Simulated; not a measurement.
**C5H12S (ethyl propyl sulfide): B3LYP/6-31G(d) (Cartesian functions)**

Aim: the vertical singlet–triplet gap of C5H12S (ethyl propyl sulfide) at B3LYP/6-31G* (Cartesian functions), from 2 runs. 

Program for the calculation: unnamed code.

40 further runs of the same task are left out: 40 set aside as unsound or not needed. Runs told in other sessions of the task aren't counted.

**1. Starting point**

The species is C5H12S (18 atoms), meant as a singlet with charge 0. As SMILES, `CCCSCC`. The coordinates come from a PBE0-D4/def2-TZVP relaxation. This is one conformer, not always the lowest.

Some bond lengths: C1–C2 1.520 Å, C2–C3 1.518 Å, C3–S4 1.804 Å, S4–C5 1.807 Å, C5–C6 1.515 Å, C1–H7 1.094 Å, C1–H8 1.094 Å, C1–H9 1.092 Å, C2–H10 1.094 Å, C2–H11 1.095 Å, C3–H12 1.094 Å, C3–H13 1.094 Å, C5–H14 1.093 Å, C5–H15 1.093 Å, C6–H16 1.092 Å, C6–H17 1.094 Å. Some angles: C1–C2–C3 112.0°, C2–C3–S4 115.3°, C3–S4–C5 102.3°, S4–C5–C6 114.8°, C1–C2–H10 110.4°, C1–C2–H11 109.4°, C3–C2–H10 108.9°, C3–C2–H11 109.6°, C2–C1–H7 111.2°, C2–C1–H8 111.3°.

**2. The energy at B3LYP/6-31G(d) (Cartesian functions)**

File molecule.yaml:

```yaml
basis:
  gaussian: {orbitals: "6-31G*"}
crystal:
  periodic: [false, false, false]
  atoms:
    - {symbol: C, position_ang: [-1.575510, 2.116410, 0.233450]}
    - {symbol: C, position_ang: [-0.687390, 1.004330, 0.767600]}
    - {symbol: C, position_ang: [0.649770, 0.951970, 0.051550]}
    - {symbol: S, position_ang: [1.814130, -0.273770, 0.681490]}
    - {symbol: C, position_ang: [0.959770, -1.827620, 0.335860]}
    - {symbol: C, position_ang: [0.707040, -2.101940, -1.132620]}
    - {symbol: H, position_ang: [-1.102920, 3.094320, 0.360370]}
    - {symbol: H, position_ang: [-1.778450, 1.984340, -0.833020]}
    - {symbol: H, position_ang: [-2.535900, 2.141530, 0.752960]}
    - {symbol: H, position_ang: [-0.510770, 1.138030, 1.838860]}
    - {symbol: H, position_ang: [-1.201400, 0.044240, 0.657520]}
    - {symbol: H, position_ang: [0.510000, 0.809470, -1.024130]}
    - {symbol: H, position_ang: [1.179120, 1.902090, 0.171290]}
    - {symbol: H, position_ang: [0.031810, -1.870450, 0.911410]}
    - {symbol: H, position_ang: [1.624410, -2.585230, 0.758970]}
    - {symbol: H, position_ang: [0.021950, -1.369990, -1.565910]}
    - {symbol: H, position_ang: [0.255780, -3.089450, -1.264940]}
    - {symbol: H, position_ang: [1.638550, -2.068290, -1.700710]}
output: {orbitals: {seedname: orbitals}}
accuracy: high
hamiltonian: {xc: {name: B3LYP}}
```

Started as:

```console
$ dft run molecule.yaml --threads 1 --pin off --max-ram 3480MiB --events-out events.jsonl --progress --plain --runs-dir runs
```

Log:

```text
Warning: RAYON_NUM_THREADS=1 ignored (pool sized by the plan → 1); use --threads N
Functional definition: B3LYP
  name "B3LYP"
  parameter a0 = 0.2
  parameter ax = 0.72
  parameter ac = 0.81
  exchange = (1 - a0 - ax)*slater_x + ax*b88_x + a0*exact_x
  correlation = (1 - ac)*vwn_rpa_c + ac*lyp_c
2932 factors; integrals over basis functions are off by at most 1.6e-8 eV
mean field evaluation 1: about -16206.6372 eV, gradient 6.4e1 eV
mean field evaluation 2: about -16201.3619 eV, gradient 7.8e1 eV
mean field evaluation 4: about -16216.4635 eV, gradient 2.4e0 eV
mean field evaluation 8: about -16216.7500 eV, gradient 2.0e-1 eV
mean field evaluation 16: about -16216.7501 eV, gradient 1.2e-4 eV
mean field -16216.75008413 eV, -595.9545734838 hartree, gradient 2.9e-8 eV, S^2 0.000000; 0 other end points of the search recorded, 0 dependent functions left out
reference -16216.75012740 eV, -595.9545750740 hartree; 29, 29 occupied and 89, 89 virtual orbitals, 2932 factors
Total energy: -16216.75012740 eV, -595.9545750740 hartree
```

Run time: 23 s. Hardware: 1 thread of Arm Neoverse V1, shared host; peak memory 0.54 GiB.

**3. The triplet**

File in.yaml:

```yaml
crystal:
  periodic: [false, false, false]
  atoms:
    - {symbol: C, position_ang: [-1.575510, 2.116410, 0.233450]}
    - {symbol: C, position_ang: [-0.687390, 1.004330, 0.767600]}
    - {symbol: C, position_ang: [0.649770, 0.951970, 0.051550]}
    - {symbol: S, position_ang: [1.814130, -0.273770, 0.681490]}
    - {symbol: C, position_ang: [0.959770, -1.827620, 0.335860]}
    - {symbol: C, position_ang: [0.707040, -2.101940, -1.132620]}
    - {symbol: H, position_ang: [-1.102920, 3.094320, 0.360370]}
    - {symbol: H, position_ang: [-1.778450, 1.984340, -0.833020]}
    - {symbol: H, position_ang: [-2.535900, 2.141530, 0.752960]}
    - {symbol: H, position_ang: [-0.510770, 1.138030, 1.838860]}
    - {symbol: H, position_ang: [-1.201400, 0.044240, 0.657520]}
    - {symbol: H, position_ang: [0.510000, 0.809470, -1.024130]}
    - {symbol: H, position_ang: [1.179120, 1.902090, 0.171290]}
    - {symbol: H, position_ang: [0.031810, -1.870450, 0.911410]}
    - {symbol: H, position_ang: [1.624410, -2.585230, 0.758970]}
    - {symbol: H, position_ang: [0.021950, -1.369990, -1.565910]}
    - {symbol: H, position_ang: [0.255780, -3.089450, -1.264940]}
    - {symbol: H, position_ang: [1.638550, -2.068290, -1.700710]}
basis:
  gaussian: {orbitals: "6-31G*"}
accuracy: high
output: {orbitals: {seedname: orbitals}}
hamiltonian: {xc: {name: B3LYP}}
magnetization: {spin_polarized: true, initial_magnetization: 2}
total_charge: 0
```

Started as:

```console
$ dft run in.yaml --threads 1 --pin off --max-ram 3480MiB --events-out events.jsonl --progress --plain --runs-dir runs
```

Log (excerpt; [...] marks lines left out):

```text
Warning: RAYON_NUM_THREADS=1 ignored (pool sized by the plan → 1); use --threads N
[... 7 set-up lines as earlier in the session ...]
2932 factors; integrals over basis functions are off by at most 1.6e-8 eV
mean field evaluation 1: about -16199.8941 eV, gradient 4.8e1 eV
mean field evaluation 2: about -16189.7778 eV, gradient 6.4e1 eV
mean field evaluation 4: about -16210.8770 eV, gradient 3.1e0 eV
mean field evaluation 8: about -16211.2387 eV, gradient 1.4e-1 eV
mean field evaluation 16: about -16211.2389 eV, gradient 3.5e-3 eV
mean field evaluation 32: about -16211.2389 eV, gradient 2.1e-7 eV
mean field -16211.23894156 eV, -595.7520427298 hartree, gradient 6.7e-8 eV, S^2 2.003154; 2 other end points of the search recorded, 0 dependent functions left out
reference -16211.23898594 eV, -595.7520443608 hartree; 30, 28 occupied and 88, 90 virtual orbitals, 2932 factors
Total energy: -16211.23898594 eV, -595.7520443608 hartree
```

It took 53 s on 1 thread of Arm Neoverse V1, shared host; peak memory 0.75 GiB.

**4. What came out**

Level: B3LYP/6-31G* (Cartesian functions).

| quantity | value |
| --- | --- |
| singlet: total energy | -595.95458 Eh |
| singlet: HOMO energy | -5.80 eV |
| singlet: LUMO energy | 1.52 eV |
| singlet: HOMO–LUMO gap | 7.32 eV |
| triplet: total energy | -595.75204 Eh |
| triplet: HOMO energy (highest over α and β) | -0.55 eV |
| triplet: ⟨S²⟩ | 2.003 |
| vertical energy of the triplet above the singlet | 5.511 eV |

At this shape the triplet lies 5.51 eV (127 kcal/mol) above the singlet.
